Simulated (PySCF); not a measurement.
# 3-oxetanone: NMR shifts, electronic excitations and K edges in gas and solvents

Aim: compute the NMR shifts, electronic excitations and K edges of 3-oxetanone (`O=C1COC1`), and see what a dielectric continuum does where one was used.

The runs use PySCF 2.14.0, with density-fitted response routines of our own; the level of theory stands in each step. All values are computed, except where a source is named. Atoms are numbered from 0 throughout.

## (1) The starting structure

9 atoms, charge 0, multiplicity 1; geometry from: GFN2-xTB. The atoms were then displaced at random by about 0.01 Å, so the start is not that level's minimum.

Bonds of the start (Å): O0–C1 1.18, C1–C2 1.50, C2–O3 1.39, O3–C4 1.45, C4–C1 1.51, C2–H5 1.11, C2–H6 1.10, C4–H7 1.08, C4–H8 1.12.

## (2) Optimising the geometry at PBE0-D3(BJ)/def2-SVP

What the job is given:

```
{"job": {"xc": "PBE0", "basis": "def2-SVP", "d3": "d3bj", "grid": 1, "shake": 0.01, "kind": "geom"}, "charge": 0, "multiplicity": 1}
O      0.235010     1.877550     0.719310
C      0.084570     0.789230     0.295580
C      0.958420    -0.235570    -0.375110
O     -0.093140    -1.138770    -0.438130
C     -1.029580    -0.226240     0.179510
H      1.796190    -0.609620     0.243500
H      1.367930     0.042390    -1.353150
H     -1.842740     0.070130    -0.465880
H     -1.418840    -0.586260     1.160640
```

On the command line:

```sh
> OMP_NUM_THREADS=1 python probes_run.py task.json out
```

One launch serves the whole session: the jobs run in the order shown.

The program printed:

```text
step   0  E = -266.62452581  max force = 0.030691
step   1  E = -266.62712541  max force = 0.004773
step   2  E = -266.62720672  max force = 0.001405
step   3  E = -266.62721643  max force = 0.000568
step   4  E = -266.62722022  max force = 0.000634
step   5  E = -266.62722248  max force = 0.000876
step   6  E = -266.62722351  max force = 0.001309
step   7  E = -266.62722648  max force = 0.000929
step   8  E = -266.62723065  max force = 0.000705
step   9  E = -266.62723082  max force = 0.000775
step  10  E = -266.62723268  max force = 0.000390
optimisation converged
```

Run time: 27 s. Hardware: 1 thread of Arm Neoverse V1, shared host; peak memory 0.39 GiB.

Step by step:

```csv
step,energy from step 0 (eV),largest force component (eV/Å)
0,0.0000,1.5782
1,-0.0707,0.2454
2,-0.0730,0.0722
3,-0.0732,0.0292
4,-0.0733,0.0326
5,-0.0734,0.0450
6,-0.0734,0.0673
7,-0.0735,0.0478
8,-0.0736,0.0363
9,-0.0736,0.0399
10,-0.0737,0.0201
```

Distances of close pairs at the start and the end, largest changes first:

```csv
bond,before (Å),after (Å),change (Å)
C2–O3,1.388,1.426,+0.038
C4–H7,1.080,1.105,+0.026
O3–C4,1.446,1.426,-0.020
C1–C2,1.505,1.524,+0.019
O0–C1,1.178,1.190,+0.012
C1–C4,1.512,1.524,+0.012
C4–H8,1.115,1.105,-0.010
C2–H6,1.096,1.105,+0.009
```

The next job starts from the end point, and lists it.

```csv
at the end point,value
point group (found at 0.08 Å tolerance),C2v
"rotational constants (GHz, main isotopes)","12.348, 4.995, 3.728"
dipole moment (D),0.76
```

## (3) Nuclear shieldings: PBE0/pcSseg-1 in cyclohexane

What the job is given:

```
{"job": {"kind": "nmr", "xc": "PBE0", "basis": "pcSseg-1", "solvent": "cyclohexane", "pop": true}, "charge": 0, "multiplicity": 1}
O     -0.030533     1.864939     0.787716
C     -0.070091     0.749829     0.374053
C      0.904164    -0.231115    -0.267206
O     -0.144139    -1.193028    -0.361649
C     -1.121045    -0.344699     0.236909
H      1.739565    -0.550555     0.382431
H      1.308029     0.082228    -1.247205
H     -1.966847    -0.100612    -0.431531
H     -1.517906    -0.732463     1.193080
```

With the program's defaults for keys left out, this is: GIAO PBE0/pcSseg-1 NMR shielding, non-relativistic, IEF-PCM cyclohexane.

The program printed:

```text
coarse grid: 7912 points
cycle   1  E = -266.6057104686  dE =  8.824e-01  |g| = 8.699e-01  |ddm| = 2.667e+00
cycle   2  E = -266.2057217874  dE =  4.000e-01  |g| = 1.704e+00  |ddm| = 1.849e+00
cycle   3  E = -266.7409952250  dE = -5.353e-01  |g| = 1.555e-01  |ddm| = 1.348e+00
cycle   4  E = -266.7446006515  dE = -3.605e-03  |g| = 8.726e-02  |ddm| = 1.667e-01
cycle   5  E = -266.7458740897  dE = -1.273e-03  |g| = 1.374e-02  |ddm| = 5.878e-02
cycle   6  E = -266.7459130093  dE = -3.892e-05  |g| = 4.402e-03  |ddm| = 1.162e-02
cycle   7  E = -266.7459165614  dE = -3.552e-06  |g| = 7.871e-04  |ddm| = 3.211e-03
final grid: 77528 points
cycle   8  E = -266.7980212930  dE =  6.320e-06  |g| = 1.499e-02  |ddm| = 1.731e-02
cycle   9  E = -266.7979225101  dE =  9.878e-05  |g| = 2.782e-02  |ddm| = 2.457e-02
cycle  10  E = -266.7980606655  dE = -1.382e-04  |g| = 2.221e-03  |ddm| = 1.703e-02
cycle  11  E = -266.7980615189  dE = -8.534e-07  |g| = 2.324e-04  |ddm| = 1.405e-03
cycle  12  E = -266.7980615275  dE = -8.608e-09  |g| = 1.004e-04  |ddm| = 2.417e-04
cycle  13  E = -266.7980615298  dE = -2.216e-09  |g| = 1.076e-05  |ddm| = 8.545e-05
cycle  14  E = -266.7980615298  dE = -2.433e-11  |g| = 4.215e-06  |ddm| = 1.252e-05
converged SCF energy = -266.7980615298

GIAO shielding tensors (ppm)
atom      isotropic    diamagn.    paramagn.     s11        s22        s33       span
  0 O     -303.683     398.688    -702.371   -834.713   -385.149    308.813   1143.526
  1 C      -26.703     249.038    -275.741   -109.580    -56.879     86.350    195.929
  2 C       89.665     251.265    -161.599     37.816     90.527    140.653    102.837
  3 O      345.985     395.956     -49.971    303.871    342.075    392.009     88.137
  4 C       89.719     251.631    -161.911     37.948     90.545    140.666    102.718
  5 H       25.834      28.593      -2.759     22.725     24.468     30.308      7.583
  6 H       25.846      28.693      -2.847     22.721     24.499     30.318      7.597
  7 H       25.850      28.488      -2.637     22.728     24.503     30.320      7.592
  8 H       25.837      28.387      -2.550     22.732     24.472     30.308      7.576
```

Wall time 6.7 s (1 thread of Arm Neoverse V1, shared host); peak memory 0.52 GiB.

The references, computed at this level on geometries of the same kind, shield at (ppm): 1H TMS 31.26, 13C TMS 184.8, 17O H2O 338.3. Their shielding less the atom's gives the shift. The references are single molecules in the same continuum, so shifts against H2O, NH3, PH3, H3PO4 or CFCl3 are not on the usual liquid scales and can be off by tens of ppm. Atoms listed in one row are averaged.

```csv
atoms,environment,σ (ppm),δ (ppm)
C1,ketone carbonyl carbon,-26.7,211.5
"C2, C4","sp3 CH2 bonded to O, α to a carbonyl",89.7,95.1
"H5, H6, H7, H8","hydrogen on an sp3 CH2 bonded to O, α to a carbonyl",25.84,5.42
O0,ketone oxygen,-303.7,642.0
O3,ether oxygen,346.0,-7.7
```

The run also stored atomic charges by several schemes (e):

```csv
atoms,Mulliken,IAO,Hirshfeld,ESP fit
O0,-0.34,-0.38,-0.24,-0.50
C1,0.13,0.39,0.17,0.53
"C2, C4",0.05,-0.12,0.00,-0.03
O3,-0.51,-0.42,-0.18,-0.38
```

Mayer bond orders: O0–C1 2.07, C1–C2 0.95, C2–O3 0.93, O3–C4 0.93, C4–C1 0.95.

Ring of atoms C1, C2, O3, C4: NICS(0) 7.0, NICS(1) 0.7, NICS(1)zz 0.2 ppm (means of both faces).

## (4) Nuclear shieldings: PBE0/pcSseg-1 in dichloromethane

Same as in step 3 but for these lines:

```diff
@@ -1,2 +1,2 @@
-{"job": {"kind": "nmr", "xc": "PBE0", "basis": "pcSseg-1", "solvent": "cyclohexane", "pop": true}, "charge": 0, "multiplicity": 1}
+{"job": {"kind": "nmr", "xc": "PBE0", "basis": "pcSseg-1", "solvent": "dichloromethane", "pop": false}, "charge": 0, "multiplicity": 1}
 O     -0.030533     1.864939     0.787716
```

With the program's defaults for keys left out, this is: GIAO PBE0/pcSseg-1 NMR shielding, non-relativistic, IEF-PCM dichloromethane.

The program printed:

```text
coarse grid: 7912 points
cycle   1  E = -266.6161210692  dE =  8.721e-01  |g| = 8.581e-01  |ddm| = 2.667e+00
cycle   2  E = -266.2628317340  dE =  3.533e-01  |g| = 1.627e+00  |ddm| = 1.694e+00
cycle   3  E = -266.7463333978  dE = -4.835e-01  |g| = 1.419e-01  |ddm| = 1.220e+00
cycle   4  E = -266.7493466108  dE = -3.013e-03  |g| = 7.827e-02  |ddm| = 1.448e-01
cycle   5  E = -266.7503619395  dE = -1.015e-03  |g| = 1.243e-02  |ddm| = 5.121e-02
cycle   6  E = -266.7503933799  dE = -3.144e-05  |g| = 3.917e-03  |ddm| = 1.036e-02
cycle   7  E = -266.7503961988  dE = -2.819e-06  |g| = 6.944e-04  |ddm| = 2.709e-03
final grid: 77528 points
cycle   8  E = -266.8024958099  dE =  4.731e-06  |g| = 1.467e-02  |ddm| = 1.722e-02
cycle   9  E = -266.8024087523  dE =  8.706e-05  |g| = 2.652e-02  |ddm| = 2.318e-02
cycle  10  E = -266.8025336394  dE = -1.249e-04  |g| = 1.996e-03  |ddm| = 1.573e-02
cycle  11  E = -266.8025343263  dE = -6.868e-07  |g| = 2.135e-04  |ddm| = 1.230e-03
cycle  12  E = -266.8025343333  dE = -7.045e-09  |g| = 9.559e-05  |ddm| = 2.174e-04
cycle  13  E = -266.8025343353  dE = -1.985e-09  |g| = 1.023e-05  |ddm| = 7.797e-05
cycle  14  E = -266.8025343353  dE = -2.001e-11  |g| = 4.038e-06  |ddm| = 1.161e-05
converged SCF energy = -266.8025343353

GIAO shielding tensors (ppm)
atom      isotropic    diamagn.    paramagn.     s11        s22        s33       span
  0 O     -283.003     399.386    -682.389   -795.970   -364.916    311.877   1107.846
  1 C      -30.209     249.098    -279.307   -110.093    -67.507     86.974    197.066
  2 C       89.086     251.300    -162.215     37.362     90.601    139.293    101.931
  3 O      348.888     396.729     -47.840    306.329    344.893    395.443     89.114
  4 C       89.142     251.651    -162.509     37.496     90.623    139.307    101.811
  5 H       25.699      28.425      -2.727     22.555     24.368     30.172      7.617
  6 H       25.712      28.529      -2.816     22.553     24.401     30.184      7.631
  7 H       25.717      28.317      -2.601     22.560     24.404     30.186      7.626
  8 H       25.702      28.213      -2.511     22.562     24.372     30.172      7.610
```

It took 5.6 s on 1 thread of Arm Neoverse V1, shared host; peak memory 0.52 GiB.

Key values: δ C1 215.5, C2 96.2, O0 625.0, O3 -6.8, H5 5.54 ppm (means over like atoms).

## (5) Ultraviolet spectrum: PBE0/def2-SVPD

Same as in step 4 but for these lines:

```diff
@@ -1,2 +1,2 @@
-{"job": {"kind": "nmr", "xc": "PBE0", "basis": "pcSseg-1", "solvent": "dichloromethane", "pop": false}, "charge": 0, "multiplicity": 1}
+{"job": {"kind": "uv", "xc": "PBE0", "basis": "def2-SVPD", "dynamic": true, "nstates": 6, "ntriplets": 0}, "charge": 0, "multiplicity": 1}
 O     -0.030533     1.864939     0.787716
```

With the program's defaults for keys left out, this is: TDDFT PBE0/def2-SVPD, vertical, gas phase, core orbitals frozen in the response.

The program printed:

```text
coarse grid: 7912 points
cycle   1  E = -266.4513640510  dE =  8.492e-01  |g| = 8.395e-01  |ddm| = 3.769e+00
cycle   2  E = -265.9981122716  dE =  4.533e-01  |g| = 1.748e+00  |ddm| = 2.384e+00
cycle   3  E = -266.5867608152  dE = -5.886e-01  |g| = 1.475e-01  |ddm| = 1.777e+00
cycle   4  E = -266.5896331368  dE = -2.872e-03  |g| = 9.712e-02  |ddm| = 2.328e-01
cycle   5  E = -266.5913729139  dE = -1.740e-03  |g| = 1.246e-02  |ddm| = 9.579e-02
cycle   6  E = -266.5914060513  dE = -3.314e-05  |g| = 4.522e-03  |ddm| = 1.811e-02
cycle   7  E = -266.5914101373  dE = -4.086e-06  |g| = 7.732e-04  |ddm| = 5.215e-03
final grid: 77528 points
cycle   8  E = -266.6423402804  dE =  6.627e-06  |g| = 1.417e-02  |ddm| = 6.699e-02
cycle   9  E = -266.6422380855  dE =  1.022e-04  |g| = 2.722e-02  |ddm| = 3.406e-02
cycle  10  E = -266.6423775628  dE = -1.395e-04  |g| = 2.195e-03  |ddm| = 2.297e-02
cycle  11  E = -266.6423784512  dE = -8.884e-07  |g| = 2.573e-04  |ddm| = 2.100e-03
cycle  12  E = -266.6423784640  dE = -1.282e-08  |g| = 9.297e-05  |ddm| = 3.913e-04
cycle  13  E = -266.6423784660  dE = -1.960e-09  |g| = 1.127e-05  |ddm| = 1.211e-04
cycle  14  E = -266.6423784660  dE = -2.956e-11  |g| = 4.322e-06  |ddm| = 2.275e-05
converged SCF energy = -266.6423784660

Static polarisability (au): isotropic 41.256, principal 33.098 44.971 45.701

Singlet excitations
state   eV       nm        f      main configurations
  1   4.4037    281.5   0.00000   H->L 0.99
  2   5.6114    221.0   0.00720   H-1->L 0.99
  3   7.2801    170.3   0.00183   H-1->L+1 0.61, H-1->L+2 0.36
  4   7.3273    169.2   0.05744   H->L+1 0.97
  5   7.3671    168.3   0.00064   H->L+2 0.98
  6   7.4780    165.8   0.00043   H-2->L 0.96
```

It took 12 s on 1 thread of Arm Neoverse V1, shared host; peak memory 0.58 GiB.

The orbitals next to the gap, with their largest atomic shares:

```csv
orbital,eV,atoms
HOMO−3,-11.38,"O0 56 %, C1 25 %, O3 8 %"
HOMO−2,-10.35,"O3 62 %, C1 10 %, C2 10 %"
HOMO−1,-8.13,"O3 61 %, C4 9 %, C2 9 %"
HOMO,-7.88,"O0 52 %, C1 14 %, C2 14 %"
LUMO,-1.19,"C1 38 %, O0 32 %, C4 8 %"
LUMO+1,0.64,"C2 20 %, C4 20 %, C1 14 %"
LUMO+2,0.94,"O3 22 %, C1 14 %, C2 11 %"
```

With each of the 6 states as a Gaussian band of 0.4 eV half-width at 1/e, the curve within the window shown has maxima at 221 nm (ε 290), 169 nm (ε 2,400) L/(mol cm). Beyond the last state computed it falls off for lack of states. The curve at chosen wavelengths:

nm, ε (L/mol/cm) and a bar:
```
      159        688 #########
      166       2218 ##############################
      172       2175 #############################
      179        828 ###########
      186        142 ##
      192         23 
      199         30 
      205         94 #
      212        212 ###
      219        289 ####
      225        270 ####
      232        181 ##
      239         91 #
      245         41 #
      252         14 
      259          4 
      265          1 
      272          0 
      279          0 
      285          0 
      292          0 
      298          0 
      305          0 
      312          0 
      318          0 
      325          0
```

Further results of this job:

```csv
property,computed
dipole moment (D),1.06
polarisability (Å³),6.11
HOMO–LUMO gap (eV),6.68
−ε(HOMO) (eV),7.88
C6 with itself (au),790
```

(Part 1 of 2 ends here.)
